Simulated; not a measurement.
System: BF (charge 0, singlet). 
Coordinates optimised at B3LYP-D3(BJ)/def2-TZVP:
SMILES: [B]F
```xyz
2

B      0.0000     0.0000    -0.8132
F      0.0000     0.0000     0.4518
```

Basis-set convergence of Hartree-Fock and CCSD(T) correlation energies (hartree) with the program. Valence correlation only, unless marked. No spin-orbit coupling. No relativistic terms.

```json
[
 {"basis": "aug-cc-pVDZ", "functions": "46", "E(HF)": "-124.11493", "E(corr, CCSD(T))": "-0.28792"},
 {"basis": "aug-cc-pVTZ", "functions": "92", "E(HF)": "-124.15714", "E(corr, CCSD(T))": "-0.35257"},
 {"basis": "aug-cc-pVQZ", "functions": "160", "E(HF)": "-124.16622", "E(corr, CCSD(T))": "-0.37544"}
]
```

Extrapolating the two largest sets (X = 3 and 4) as X^-3: E(corr) = (64·(-0.37544) - 27·(-0.35257))/37 = -0.3921 Eh, an estimate of the basis-set limit. The largest set recovers 95.7 % of it, the smallest 73.4 %.
